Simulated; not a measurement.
System: chalcopyrite AgGaS2. Method: PBEsol (PAW).

Run with plane-wave cutoff 560 eV, 8×8×8 k mesh, Fermi–Dirac smearing 0.01 eV, no spin polarisation, scalar-relativistic PAW data made under PBE.

Starting structure:

```
CELL_PARAMETERS angstrom
     -2.88000     2.88000     5.15000
      2.88000    -2.88000     5.15000
      2.88000     2.88000    -5.15000
ATOMIC_POSITIONS crystal
  Ga 0.50000 0.50000 0.00000
  Ga 0.25000 0.75000 0.50000
  Ag 0.00000 0.00000 0.00000
  Ag 0.75000 0.25000 0.50000
  S  0.87500 0.83500 0.46000
  S  0.16500 0.62500 0.04000
  S  0.37500 0.41500 0.54000
  S  0.58500 0.12500 0.96000
```

Task: Into what structure does the relaxation of cell and atoms lead at this level, with the symmetry of the start kept?

Result: The volume shrinks by 1.9 %; final space group I-42d.
```
CELL_PARAMETERS angstrom
     -2.82577     2.82577     5.24883
      2.82577    -2.82577     5.24883
      2.82577     2.82577    -5.24883
ATOMIC_POSITIONS crystal
  Ga 0.50000 0.50000 0.00000
  Ga 0.25000 0.75000 0.50000
  Ag 0.00000 0.00000 0.00000
  Ag 0.75000 0.25000 0.50000
  S  0.87500 0.84327 0.46827
  S  0.15673 0.62500 0.03173
  S  0.37500 0.40673 0.53173
  S  0.59327 0.12500 0.96827
```
